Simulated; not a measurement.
Born–Oppenheimer molecular dynamics of CH₈OSi (11 atoms, charge 0, multiplicity 1). It starts at the highest image of a converged band. Of that band: Neighbouring images differ by up to 4.1 eV, so the band resolves the path poorly. A vibrational analysis at the climbing image gives 2 clearly imaginary modes (1937i, 170i cm⁻¹): a point of higher order. A lower path may pass nearby, or the ends, which weren't checked, may share the extra mode.

Computed with RHF/6-31G*.

```json
{
 "ensemble": "NVE (velocity Verlet)",
 "time step": "0.5 fs",
 "steps asked": "200",
 "starting velocities drawn for": "300 K",
 "seed": "7306"
}
```

Frames 0.5 fs apart, positions in Å, forces in eV/Å.

Velocities at 90 fs (Å/ps):

```
Si -8.35 -1.87 -16.41
C 12.59 -3.12 50.35
H 21.84 -23.83 83.22
H -4.79 4.12 29.95
H 6.13 38.76 80.22
H -0.22 2.37 -18.09
H -31.16 -3.10 -2.79
H -41.89 22.36 -13.15
O 4.40 1.03 -19.11
H 13.27 30.48 -12.27
H 49.71 1.98 13.38
```

```xyz
11
Properties=species:S:1:pos:R:3:forces:R:3 time_fs=90 energy_less_start_eV=-3.433 T=3252
Si -0.859 0.278 -1.456 -0.99 -0.34 0.59
C 1.050 0.015 5.974 0.01 -1.31 -3.69
H 0.250 0.706 5.517 1.16 -1.85 0.63
H 2.030 0.204 5.390 -1.72 -0.27 1.47
H 0.852 -1.135 5.953 -0.13 2.49 -0.63
H 0.412 -0.211 -0.877 -0.30 0.12 0.01
H -0.798 1.740 -1.737 -0.15 -0.17 0.50
H -0.933 -0.245 -2.881 -0.42 -0.21 0.94
O -2.080 -0.164 -0.295 2.44 0.33 -1.75
H -2.977 0.064 -0.432 -0.58 0.26 -0.29
H 1.099 0.219 6.981 0.68 0.93 2.21
11
Properties=species:S:1:pos:R:3:forces:R:3 time_fs=90.5 energy_less_start_eV=-3.524 T=3330
Si -0.863 0.277 -1.465 -0.94 -0.29 0.64
C 1.057 0.013 5.999 0.21 -1.18 -4.00
H 0.262 0.692 5.559 0.82 -1.55 0.43
H 2.026 0.206 5.407 -1.61 -0.31 1.39
H 0.855 -1.113 5.992 -0.19 1.92 -0.71
H 0.411 -0.209 -0.886 -0.33 0.12 -0.04
H -0.814 1.738 -1.738 -0.10 -0.11 0.48
H -0.955 -0.234 -2.887 -0.38 -0.27 0.86
O -2.078 -0.164 -0.305 2.34 0.28 -1.68
H -2.971 0.080 -0.438 -0.59 0.26 -0.26
H 1.124 0.222 6.990 0.76 1.12 2.89
11
Properties=species:S:1:pos:R:3:forces:R:3 time_fs=91 energy_less_start_eV=-3.638 T=3426
Si -0.868 0.277 -1.473 -0.89 -0.23 0.71
C 1.063 0.011 6.023 0.49 -0.88 -3.77
H 0.277 0.674 5.603 0.36 -1.13 0.17
H 2.017 0.207 5.427 -1.39 -0.33 1.22
H 0.858 -1.086 6.030 -0.27 1.14 -0.76
H 0.410 -0.208 -0.895 -0.34 0.12 -0.08
H -0.830 1.736 -1.737 -0.06 -0.05 0.46
H -0.977 -0.224 -2.890 -0.33 -0.33 0.75
O -2.075 -0.163 -0.315 2.10 0.26 -1.61
H -2.966 0.096 -0.446 -0.47 0.23 -0.22
H 1.152 0.226 7.006 0.81 1.20 3.14
11
Properties=species:S:1:pos:R:3:forces:R:3 time_fs=91.5 energy_less_start_eV=-3.750 T=3520
Si -0.872 0.276 -1.481 -0.85 -0.16 0.78
C 1.069 0.009 6.046 0.87 -0.38 -2.94
H 0.292 0.654 5.646 -0.22 -0.59 -0.14
H 2.006 0.207 5.450 -1.05 -0.33 0.96
H 0.860 -1.056 6.066 -0.40 0.13 -0.77
H 0.408 -0.206 -0.905 -0.34 0.12 -0.12
H -0.846 1.734 -1.736 -0.02 0.01 0.43
H -1.000 -0.214 -2.892 -0.29 -0.39 0.62
O -2.072 -0.163 -0.325 1.74 0.27 -1.54
H -2.963 0.113 -0.453 -0.24 0.15 -0.17
H 1.181 0.234 7.030 0.80 1.16 2.89
11
Properties=species:S:1:pos:R:3:forces:R:3 time_fs=92 energy_less_start_eV=-3.823 T=3581
Si -0.876 0.275 -1.489 -0.80 -0.08 0.86
C 1.076 0.007 6.069 1.36 0.30 -1.64
H 0.306 0.632 5.690 -0.91 0.05 -0.46
H 1.992 0.206 5.475 -0.60 -0.30 0.61
H 0.860 -1.026 6.099 -0.55 -1.05 -0.74
H 0.405 -0.203 -0.914 -0.32 0.10 -0.15
H -0.862 1.732 -1.733 0.02 0.08 0.40
H -1.024 -0.206 -2.892 -0.25 -0.46 0.46
O -2.068 -0.162 -0.336 1.31 0.30 -1.47
H -2.960 0.130 -0.461 0.04 0.05 -0.10
H 1.213 0.244 7.061 0.70 1.00 2.23
11
Properties=species:S:1:pos:R:3:forces:R:3 time_fs=92.5 energy_less_start_eV=-3.829 T=3587
Si -0.881 0.273 -1.497 -0.76 0.01 0.93
C 1.083 0.005 6.091 1.87 1.07 -0.08
H 0.319 0.610 5.732 -1.62 0.71 -0.77
H 1.976 0.205 5.502 -0.04 -0.24 0.17
H 0.860 -0.998 6.132 -0.73 -2.29 -0.65
H 0.402 -0.201 -0.924 -0.29 0.08 -0.17
H -0.878 1.730 -1.730 0.07 0.14 0.36
H -1.048 -0.198 -2.891 -0.21 -0.52 0.29
O -2.065 -0.161 -0.346 0.86 0.35 -1.37
H -2.957 0.147 -0.469 0.33 -0.06 -0.04
H 1.246 0.257 7.097 0.52 0.76 1.33
11
Properties=species:S:1:pos:R:3:forces:R:3 time_fs=93 energy_less_start_eV=-3.773 T=3541
Si -0.886 0.272 -1.504 -0.72 0.11 1.00
C 1.090 0.003 6.113 2.25 1.77 1.48
H 0.327 0.590 5.773 -2.24 1.31 -1.01
H 1.960 0.203 5.529 0.59 -0.16 -0.34
H 0.858 -0.976 6.162 -0.88 -3.38 -0.52
H 0.397 -0.199 -0.935 -0.24 0.06 -0.19
H -0.894 1.728 -1.726 0.11 0.20 0.32
H -1.073 -0.192 -2.889 -0.17 -0.57 0.12
O -2.061 -0.161 -0.357 0.43 0.38 -1.26
H -2.954 0.164 -0.478 0.59 -0.17 0.01
H 1.280 0.272 7.136 0.29 0.46 0.39
11
Properties=species:S:1:pos:R:3:forces:R:3 time_fs=93.5 energy_less_start_eV=-3.694 T=3476
Si -0.890 0.271 -1.512 -0.67 0.22 1.04
C 1.098 0.002 6.136 2.32 2.23 2.85
H 0.331 0.573 5.811 -2.64 1.72 -1.13
H 1.946 0.201 5.556 1.23 -0.05 -0.88
H 0.853 -0.963 6.192 -0.95 -4.06 -0.38
H 0.393 -0.196 -0.946 -0.18 0.04 -0.21
H -0.910 1.727 -1.720 0.15 0.24 0.28
H -1.099 -0.187 -2.887 -0.14 -0.62 -0.05
O -2.058 -0.160 -0.368 0.07 0.40 -1.12
H -2.949 0.181 -0.486 0.77 -0.27 0.06
H 1.315 0.288 7.176 0.03 0.16 -0.46
11
Properties=species:S:1:pos:R:3:forces:R:3 time_fs=94 energy_less_start_eV=-3.643 T=3433
Si -0.895 0.270 -1.520 -0.62 0.34 1.05
C 1.106 0.001 6.159 1.97 2.33 3.90
H 0.327 0.560 5.846 -2.68 1.88 -1.10
H 1.935 0.199 5.580 1.81 0.05 -1.39
H 0.847 -0.958 6.220 -0.87 -4.14 -0.26
H 0.387 -0.193 -0.957 -0.11 0.01 -0.21
H -0.925 1.726 -1.715 0.19 0.27 0.23
H -1.125 -0.184 -2.885 -0.11 -0.66 -0.21
O -2.054 -0.159 -0.379 -0.21 0.38 -0.95
H -2.942 0.197 -0.494 0.86 -0.34 0.09
H 1.350 0.304 7.215 -0.23 -0.11 -1.15
11
Properties=species:S:1:pos:R:3:forces:R:3 time_fs=94.5 energy_less_start_eV=-3.647 T=3437
Si -0.900 0.270 -1.528 -0.56 0.46 1.03
C 1.115 0.000 6.183 1.24 2.09 4.57
H 0.318 0.552 5.879 -2.34 1.76 -0.93
H 1.928 0.197 5.601 2.20 0.11 -1.78
H 0.838 -0.964 6.248 -0.63 -3.61 -0.19
H 0.382 -0.190 -0.969 -0.03 -0.03 -0.22
H -0.940 1.727 -1.708 0.22 0.29 0.19
H -1.150 -0.182 -2.884 -0.07 -0.68 -0.34
O -2.050 -0.158 -0.391 -0.40 0.33 -0.77
H -2.933 0.212 -0.502 0.85 -0.37 0.11
H 1.384 0.320 7.252 -0.46 -0.35 -1.66
11
Properties=species:S:1:pos:R:3:forces:R:3 time_fs=95 energy_less_start_eV=-3.699 T=3479
Si -0.904 0.269 -1.535 -0.50 0.58 0.96
C 1.123 0.000 6.208 0.32 1.64 4.82
H 0.303 0.548 5.910 -1.69 1.43 -0.67
H 1.926 0.195 5.617 2.30 0.13 -1.98
H 0.828 -0.978 6.276 -0.26 -2.64 -0.15
H 0.376 -0.187 -0.981 0.05 -0.06 -0.22
H -0.954 1.727 -1.702 0.26 0.29 0.14
H -1.177 -0.182 -2.884 -0.04 -0.68 -0.45
O -2.046 -0.157 -0.402 -0.50 0.22 -0.55
H -2.921 0.226 -0.510 0.73 -0.35 0.12
H 1.418 0.335 7.284 -0.67 -0.55 -2.02
11
Properties=species:S:1:pos:R:3:forces:R:3 time_fs=95.5 energy_less_start_eV=-3.764 T=3533
Si -0.909 0.268 -1.542 -0.44 0.71 0.84
C 1.132 0.000 6.234 -0.54 1.14 4.67
H 0.283 0.547 5.939 -0.86 0.99 -0.37
H 1.930 0.193 5.629 2.06 0.07 -1.93
H 0.817 -0.999 6.303 0.18 -1.48 -0.14
H 0.370 -0.184 -0.994 0.13 -0.09 -0.22
H -0.968 1.729 -1.695 0.29 0.27 0.09
H -1.203 -0.183 -2.884 0.01 -0.67 -0.51
O -2.043 -0.156 -0.414 -0.52 0.08 -0.32
H -2.909 0.240 -0.518 0.53 -0.30 0.13
H 1.450 0.348 7.311 -0.84 -0.72 -2.23
```

Of the whole run (100 fs, mean temperature of the second half 3369 K): The conserved energy stayed within 0.58 meV per atom of its start (net change 0.086 meV per atom), so the integration is sound. The kinetic energy rose, since the run started high on the potential surface and went downhill. It ends in pieces (CH4 + H4OSi), so much of that is their flight and rotation, not heat. A run of 0.1 ps of so small a system gives no equilibrium averages. The orbitals stay closed-shell, which can raise the energy where a bond breaks towards radicals; this wasn't checked here.

Run time: 110 s on 1 thread of Intel(R) Xeon(R) 6975P-C (Granite Rapids), on a shared host, peak memory 0.11 GiB.
